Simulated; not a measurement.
Input file:

```yaml
crystal:
  periodic: [false, false, false]
  atoms:
    - {symbol: Al, position_ang: [0.000000, -0.104664, 0.617425]}
    - {symbol: N, position_ang: [0.000000, 0.107524, -1.289743]}
    - {symbol: H, position_ang: [0.000000, 1.307572, 1.394905]}
basis:
  gaussian: {orbitals: 6-31G, fitting: {mean_field: def2-universal-jkfit}}
total_charge: 1
magnetization: {spin_polarized: false, initial_magnetization: 2}
correlation: {active_space: {window: {electrons: 4, orbitals: 4}, states: [{multiplicity: 3, weights: []}]}}
accuracy: high
scf: {lower_state_search: off}
```

```sh
$ dft run in.yaml --threads 1 --pin off --events-out ev --progress --plain --max-ram 2393MiB
```

Question: One thing in this input was set wrong on purpose, beside settings that are merely unusual. What is the gravest fault, and what does the program do?

Answer: Impossible set of states or weights. How the run ends: refused.
```
Error: set 0 has no weights, but each of its states needs one positive weight
```

The run behind this (3 atoms in its input) lasted 0.03 s of wall time on one thread of Arm Neoverse V2. The host was shared, and the program was a development build.
